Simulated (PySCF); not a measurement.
```xyz
10

C      1.6250    -0.1134     0.3691
C      0.3500    -0.0244     0.0795
C     -0.7972     0.8212    -0.2294
C     -0.9191    -0.7014    -0.1605
H      2.0980    -1.0731     0.5349
H      2.2455     0.7700     0.4517
H     -1.2470     1.3988     0.5685
H     -0.8519     1.2869    -1.2055
H     -1.0541    -1.2382    -1.0912
H     -1.4492    -1.1263     0.6828
```

Charge 0, multiplicity 1.

Q: Give the Mulliken and meta-Löwdin atomic charges from PySCF 2.14.0 with PBE-D3(BJ)/def2-TZVP // CAM-B3LYP-D3(BJ)/def2-TZVP.

A: 
```tsv
atom	Mulliken (e)	meta-Löwdin (e)
C1	-0.26	-0.29
C2	-0.03	0.03
C3	-0.19	-0.26
C4	-0.19	-0.26
H5	0.12	0.13
H6	0.12	0.13
H7	0.11	0.13
H8	0.11	0.13
H9	0.11	0.13
H10	0.11	0.13
```
